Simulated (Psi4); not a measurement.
# P2H2 (phosphanylidenephosphane): BP86/6-311++G(2d,2p) (sweep point 8)

What is the vertical ionisation energy of P2H2 (phosphanylidenephosphane) at BP86/6-311++G(2d,2p) (sweep point 8)? 

The results are computed with Psi4 1.11.

## 1. Starting point

The species is P2H2 (4 atoms), meant as a singlet with charge 0. SMILES: `[H]/P=P/[H]`. The coordinates come from a GFN2-xTB relaxation.

Bond lengths: P1–P2 2.016 Å, P1–H3 1.403 Å, P2–H4 1.403 Å. Angles: P1–P2–H4 94.8°, P2–P1–H3 94.8°.

## 2. The energy at BP86/6-311++G(2d,2p) (sweep point 8)

Contents of calc.in:

```
memory 1600 MB

molecule m {
  0 1
  P     -0.024370    -1.003630     0.088350
  P      0.024420     1.003540    -0.088260
  H      1.037260    -1.067570     1.003320
  H     -1.037310     1.067660    -1.003410
  symmetry c1
}

set basis 6-311++G(2d,2p)
set reference rks
set puream true
set scf_type pk
set dft_radial_points 99
set dft_spherical_points 590

energy_value, wavefunction = energy("bp86", return_wfn=True)
print_variables()
```

Started as:

```sh
$ psi4 -i calc.in -o calc.out -n 1
```

calc.out:

```text
[...]
  Running in c1 symmetry.
[...]
  Nuclear repulsion =   76.759456495580409
[...]
  Multiplicity = 1
[...]
  Nalpha       = 16
  Nbeta        = 16
[...]
    Number of basis functions: 90
[...]
   @RKS iter   1:  -683.85676839691723   -1.61453e-01   6.97969e-03 ADIIS/DIIS
[...]
   @RKS iter   8:  -683.97731138735537   -1.90033e-07   6.76727e-07 DIIS
[...]
    Orbital Energies [Eh]
    ---------------------
    Doubly Occupied:
       1A    -76.351266     2A    -76.351254     3A     -6.325289
       4A     -6.325137     5A     -4.542730     6A     -4.542640
       7A     -4.540730     8A     -4.540247     9A     -4.537639
      10A     -4.537134    11A     -0.638896    12A     -0.503483
      13A     -0.332423    14A     -0.330658    15A     -0.258940
      16A     -0.237686
[...]
  @RKS Final Energy:  -683.97731138735537
   => Energetics <=
    Nuclear Repulsion Energy =             76.7594564955804088
    One-Electron Energy =               -1098.1065074222988187
    Two-Electron Energy =                 384.6503670286921306
    DFT Exchange-Correlation Energy =     -47.2806274893290492
    Empirical Dispersion Energy =           0.0000000000000000
    VV10 Nonlocal Energy =                  0.0000000000000000
    Total Energy =                       -683.9773113873553712
[...]
 Multipole Moments:
 ------------------------------------------------------------------------------------
     Multipole            Electronic (a.u.)      Nuclear  (a.u.)        Total (a.u.)
 ------------------------------------------------------------------------------------
 L = 1.  Multiply by 2.5417464519 to convert [e a0] to [Debye]
 Dipole X            :          0.0001445           -0.0000937            0.0000508
 Dipole Y            :         -0.0001973            0.0001686           -0.0000286
 Dipole Z            :          0.0002165           -0.0001686            0.0000478
 Magnitude           :                                                    0.0000754
[...]
```

Wall time 4.5 s (1 thread of Intel Xeon 6975P-C (Granite Rapids), shared host); peak memory 0.81 GiB.

## 3. The doublet cation

Contents of calc.in:

```
memory 1.6 GB

molecule {
  1 2
  P     -0.024370    -1.003630     0.088350
  P      0.024420     1.003540    -0.088260
  H      1.037260    -1.067570     1.003320
  H     -1.037310     1.067660    -1.003410
  units angstrom
  symmetry c1
}

set {
  basis                6-311++G(2d,2p)
  reference            uks
  puream               true
  scf_type             pk
  dft_radial_points    99
  dft_spherical_points 590
  maxiter              150
}

e_tot, wfn = energy('bp86', return_wfn=True)
print_variables()
```

Started as:

```sh
$ psi4 -n 1 calc.in calc.out
```

calc.out:

```text
[...]
  Running in c1 symmetry.
[...]
  Nuclear repulsion =   76.759456495580409
[...]
  Multiplicity = 2
[...]
  Nalpha       = 16
  Nbeta        = 15
[...]
    Number of basis functions: 90
[...]
   @UKS iter   1:  -683.56359108142090    1.31725e-01   5.82111e-03 ADIIS/DIIS
[...]
   @UKS iter   9:  -683.62203381089262   -1.47223e-08   1.88536e-07 DIIS
[...]
   @S^2 Observed:                7.548672012E-01
[...]
    Orbital Energies [Eh]
    ---------------------
    Alpha Occupied:
       1A    -76.637344     2A    -76.637330     3A     -6.608294
       4A     -6.608148     5A     -4.826997     6A     -4.826147
       7A     -4.824096     8A     -4.824008     9A     -4.821191
      10A     -4.821058    11A     -0.901914    12A     -0.765461
      13A     -0.598673    14A     -0.583360    15A     -0.514835
      16A     -0.504783
    Alpha Virtual:
      17A     -0.388838    18A     -0.257041    19A     -0.243208
      20A     -0.200339    21A     -0.157341    22A     -0.111229
      23A     -0.110593    24A     -0.109148    25A     -0.095683
[...]
  @UKS Final Energy:  -683.62203381089262
   => Energetics <=
    Nuclear Repulsion Energy =             76.7594564955804088
    One-Electron Energy =               -1089.3908585335659609
    Two-Electron Energy =                 375.9954956707410929
    DFT Exchange-Correlation Energy =     -46.9861274436481011
    Empirical Dispersion Energy =           0.0000000000000000
    VV10 Nonlocal Energy =                  0.0000000000000000
    Total Energy =                       -683.6220338108926171
[...]
 Multipole Moments:
 ------------------------------------------------------------------------------------
     Multipole            Electronic (a.u.)      Nuclear  (a.u.)        Total (a.u.)
 ------------------------------------------------------------------------------------
 L = 1.  Multiply by 2.5417464519 to convert [e a0] to [Debye]
 Dipole X            :          0.0000539           -0.0000937           -0.0000398
 Dipole Y            :         -0.0000991            0.0001686            0.0000696
 Dipole Z            :          0.0001185           -0.0001686           -0.0000501
 Magnitude           :                                                    0.0000945
[...]
```

Run time: 6.3 s. Hardware: 1 thread of Intel Xeon 6975P-C (Granite Rapids), shared host; peak memory 0.81 GiB.

## 4. Results

At BP86/6-311++G(2d,2p) (sweep point 8):

| quantity | value |
| --- | --- |
| singlet P2H2: total energy | -683.97731 Eh |
| singlet P2H2: dipole moment | 0.00 D |
| singlet P2H2: HOMO energy | -6.47 eV |
| singlet P2H2: LUMO energy | -3.81 eV |
| singlet P2H2: HOMO–LUMO gap | 2.66 eV |
| doublet cation: total energy | -683.62203 Eh |
| doublet cation: HOMO energy (highest over α and β) | -13.59 eV |
| doublet cation: LUMO energy (lowest over α and β) | -12.88 eV |
| doublet cation: ⟨S²⟩ | 0.755 |
| vertical ionisation energy (to the doublet cation) | 9.668 eV |

Removing an electron at fixed nuclei costs 9.67 eV (223 kcal/mol). −ε(HOMO) before ionisation, 6.47 eV, is 3.20 eV below this ionisation energy.
